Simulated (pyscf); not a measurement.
HO–SiH₂–OH + H• -> •O–SiH₂–OH + H₂, a hydrogen abstraction (doublet surface; H–O broken, H–H formed). PySCF, gas phase, ωB97X-D3(BJ)/def2-SVP geometries. Energies in eV from the separated reactants.

GFN2-xTB: tblite. Open shells are spin-unrestricted. 

**Question.** Quick GFN2-xTB single points give ΔE‡ = 1.04 eV and ΔE = +1.42 eV. What does ωB97M-D3(BJ)/def2-TZVP give, and how far is the quick result from it?

**Answer.** ωB97M-D3(BJ)/def2-TZVP gives ΔE‡ = 0.83 eV and ΔE = +0.64 eV. GFN2-xTB lies 0.21 eV over it in the barrier and 0.78 eV over it in the reaction energy, so on this step it does not hold to within 0.13 eV. At GFN2-xTB this geometry lies under one side, so its ΔE‡ may be no barrier of that level. ωB97M-D3(BJ)/def2-TZVP has limits of its own. The same reactants have a lower exit, to HO–SiH•–OH + H₂ (barrier +0.31 eV at ωB97M-D3(BJ)/def2-TZVP, against +0.83 eV here). •O–SiH₂–OH lies 0.97 eV over its isomer HO–SiH•–OH (electronic energy, ωB97M-D3(BJ)/def2-TZVP). One saddle was located; it need not be the lowest between these sides. The angle at the transferred H is 160°.
